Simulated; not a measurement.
Input (B3LYP/def2-TZVPD):

Input:
```yaml
crystal:
  periodic: [false, false, false]
  atoms:
    - {symbol: C, position_ang: [-0.10644814, 0.00012443, 0.65826033]}
    - {symbol: C, position_ang: [-0.01250920, 1.23540580, -0.20866068]}
    - {symbol: C, position_ang: [-0.01309094, -1.23546271, -0.20828770]}
    - {symbol: H, position_ang: [0.75140505, 0.00002762, 1.35496915]}
    - {symbol: H, position_ang: [0.06818934, 2.15573248, 0.38660255]}
    - {symbol: H, position_ang: [0.06717427, -2.15564754, 0.38725335]}
    - {symbol: H, position_ang: [0.85621810, 1.26051106, -0.94069973]}
    - {symbol: H, position_ang: [-0.90284048, 1.36033553, -0.84804432]}
    - {symbol: H, position_ang: [-0.90348099, -1.36016621, -0.84763366]}
    - {symbol: H, position_ang: [0.85562439, -1.26119803, -0.94031908]}
basis:
  gaussian:
    orbitals: def2-TZVPD
hamiltonian:
  xc: {name: B3LYP}
total_charge: -1
output: {forces: true}
```

Output:

```
Functional definition: B3LYP
integrals: 0.06 GiB planned
879 factors; their error is unknown
mean field: 0.72 GiB planned
mean field evaluation 1: about -3218.9174 eV, gradient 4.7e1 eV
mean field evaluation 2: about -3186.1891 eV, gradient 1.0e2 eV
mean field evaluation 4: about -3224.8229 eV, gradient 6.1e0 eV
mean field evaluation 8: about -3224.8910 eV, gradient 5.4e-1 eV
mean field evaluation 16: about -3224.8915 eV, gradient 4.9e-5 eV
mean field -3224.89151260 eV, -118.5125771780 hartree, gradient 4.9e-5 eV, S^2 0.000000; 0 other end points of the search recorded, 0 dependent functions left out
the calculation of the forces begins
reference -3224.89179057 eV, -118.5125873935 hartree; 13, 13 occupied and 161, 161 virtual orbitals, 879 factors
Total energy: -3224.89179057 eV, -118.5125873935 hartree
Atom 0 at    -0.106448     0.000124     0.658260 Å, force     0.254616    -0.000075    -0.100084 eV/Å
Atom 1 at    -0.012509     1.235406    -0.208661 Å, force    -0.128303     0.170203    -0.016388 eV/Å
Atom 2 at    -0.013091    -1.235463    -0.208288 Å, force    -0.128383    -0.170148    -0.016336 eV/Å
Atom 3 at     0.751405     0.000028     1.354969 Å, force    -0.083294     0.000017    -0.018543 eV/Å
Atom 4 at     0.068189     2.155732     0.386603 Å, force    -0.012809    -0.020827    -0.014867 eV/Å
Atom 5 at     0.067174    -2.155648     0.387253 Å, force    -0.012799     0.020829    -0.014874 eV/Å
Atom 6 at     0.856218     1.260511    -0.940700 Å, force     0.012529    -0.069304     0.048432 eV/Å
Atom 7 at    -0.902840     1.360336    -0.848044 Å, force     0.042942     0.006628     0.042124 eV/Å
Atom 8 at    -0.903481    -1.360166    -0.847634 Å, force     0.042939    -0.006636     0.042126 eV/Å
Atom 9 at     0.855624    -1.261198    -0.940319 Å, force     0.012562     0.069313     0.048411 eV/Å
Dipole moment:     0.173103    -0.000094    -0.351205 e Å
```

It need not be the lowest isomer of its formula. Whether it binds its extra electron was not tested at this geometry.
